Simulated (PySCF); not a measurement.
# doublet [C2H4F2]+: levels of theory compared

Aim: a comparison of 3 runs (UBLYP/def2-SVPD, UPBE/def2-SVPD, USVWN5/def2-SVPD) of doublet [C2H4F2]+. 

The calculation is run with PySCF 2.14.0.

1 further run of the same task is left out (set aside as unsound or not needed).

## Step 1: The molecule

The species is [C2H4F2]+ (8 atoms), meant as a doublet with charge +1. As SMILES of the parent species, `FCCF`. Geometry: relaxed at PBE0-D4/def2-TZVP. This is one conformer, not always the lowest. That shape belongs to the parent species and isn't relaxed for this state.

Bond lengths: F1–C2 1.378 Å, C2–C3 1.498 Å, C3–F4 1.378 Å, C2–H5 1.094 Å, C2–H6 1.095 Å, C3–H7 1.095 Å, C3–H8 1.094 Å. Some angles: F1–C2–C3 110.9°, C2–C3–F4 110.9°, F1–C2–H5 108.2°, F1–C2–H6 108.3°, C3–C2–H5 110.5°, C3–C2–H6 109.4°, C2–C3–H7 109.4°, C2–C3–H8 110.5°, F4–C3–H7 108.3°, F4–C3–H8 108.2°.

## Step 2: A single-point energy at UBLYP/def2-SVPD (run 1)

Contents of input.xyz:

```xyz
8

F     -1.312370     0.775570     0.874010
C     -0.115750     0.716060     0.193200
C      0.217900    -0.696080    -0.177380
F     -0.618130    -1.153280    -1.172850
H     -0.201180     1.337840    -0.702830
H      0.670250     1.117960     0.841860
H      1.248900    -0.742470    -0.544780
H      0.110390    -1.355610     0.688780
```

Contents of run.py:

```python
from pyscf import gto, dft

mol = gto.Mole()
mol.atom = 'input.xyz'
mol.charge = 1
mol.verbose = 3
mol.max_memory = 1860
mol.spin = 1
mol.basis = 'def2-svpd'
mol.build()

mf = dft.UKS(mol)
mf.xc = 'blyp'
mf.grids.level = 5
mf.conv_tol = 1e-10
mf.kernel()
if not mf.converged:
    mf = mf.newton().run(mf.mo_coeff, mf.mo_occ)

etot = mf.e_tot
print('E = %.10f Eh' % etot)
```

On the command line:

```sh
$ OMP_NUM_THREADS=1 python run.py
```

Standard output:

```text
WARN: HOMO -0.355011630551375 >= LUMO -0.355011630551376

WARN: HOMO -0.554698334372846 >= LUMO -0.554070738338019

converged SCF energy = -277.614227118261  <S^2> = 0.75110008  2S+1 = 2.0010998
E = -277.6142271183 Eh
```

Run time: 78 s. Hardware: 1 thread of Arm Neoverse V1, shared host; peak memory 0.66 GiB.

## Step 3: The energy at UPBE/def2-SVPD (run 2)

Contents of run.py:

```python
from pyscf import gto, dft

molecule = gto.M(
    atom='''
F   -1.312370   0.775570   0.874010
C   -0.115750   0.716060   0.193200
C    0.217900  -0.696080  -0.177380
F   -0.618130  -1.153280  -1.172850
H   -0.201180   1.337840  -0.702830
H    0.670250   1.117960   0.841860
H    1.248900  -0.742470  -0.544780
H    0.110390  -1.355610   0.688780
''',
    basis='def2-svpd',
    charge=1,
    max_memory=1860,
    spin=1,
    verbose=3,
)

ks = dft.UKS(molecule)
ks.xc = 'pbe'
ks.grids.level = 5
ks.conv_tol = 1e-10
ks.kernel()
if not ks.converged:
    ks = ks.newton().run(ks.mo_coeff, ks.mo_occ)

e_final = ks.e_tot
print('Final energy', e_final)
```

On the command line:

```sh
$ OMP_NUM_THREADS=1 python run.py
```

Standard output:

```text
WARN: HOMO -0.358473188950851 >= LUMO -0.358473188950853

converged SCF energy = -277.376908318588  <S^2> = 0.75102819  2S+1 = 2.0010279
Final energy -277.3769083185878
```

It took 85 s on 1 thread of Arm Neoverse V1, shared host; peak memory 0.66 GiB.

## Step 4: The energy at USVWN5/def2-SVPD (run 3)

Contents of job.py:

```python
from pyscf import gto, dft

system = gto.M(
    atom='''
F     -1.312370     0.775570     0.874010
C     -0.115750     0.716060     0.193200
C      0.217900    -0.696080    -0.177380
F     -0.618130    -1.153280    -1.172850
H     -0.201180     1.337840    -0.702830
H      0.670250     1.117960     0.841860
H      1.248900    -0.742470    -0.544780
H      0.110390    -1.355610     0.688780
''',
    spin=1,
    max_memory=1860,
    verbose=4,
    basis='def2-svpd',
    charge=1,
)

mf = dft.UKS(system, xc='svwn')
mf.conv_tol = 1e-10
mf.grids.level = 5
mf.kernel()
if not mf.converged:
    mf = mf.newton().run(mf.mo_coeff, mf.mo_occ)

e_final = mf.e_tot
print('Final energy', e_final)
```

On the command line:

```sh
$ OMP_NUM_THREADS=1 python job.py
```

Standard output:

```text
PySCF version 2.14.0

[... 116 lines left out ...]
converged SCF energy = -275.664736713224  <S^2> = 0.75070944  2S+1 = 2.0007093
Final energy -275.66473671322365
```

Run time: 64 s. Hardware: 1 thread of Arm Neoverse V1, shared host; peak memory 0.45 GiB.

## Step 5: All runs side by side

| run | level | energy (Eh) | HOMO energy (eV) | LUMO energy (eV) | ⟨S²⟩ | wall time |
| --- | --- | --- | --- | --- | --- | --- |
| 1 | UBLYP/def2-SVPD | -277.614227 | -15.71 | -15.38 | 0.751 | 78 s |
| 2 | UPBE/def2-SVPD | -277.376908 | -15.75 | -15.45 | 0.751 | 85 s |
| 3 | USVWN5/def2-SVPD | -275.664737 | -15.78 | -15.68 | 0.751 | 64 s |

## Step 6: Summary of results

| quantity | value |
| --- | --- |
| run 3: total energy | -275.66474 Eh |
| run 3: HOMO energy (highest over α and β) | -15.78 eV |
| run 3: LUMO energy (lowest over α and β) | -15.68 eV |
| run 3: ⟨S²⟩ | 0.751 |

In words: Totals of different functionals can't be ranked against each other. All runs together took 3.8 min, the longest 85 s.
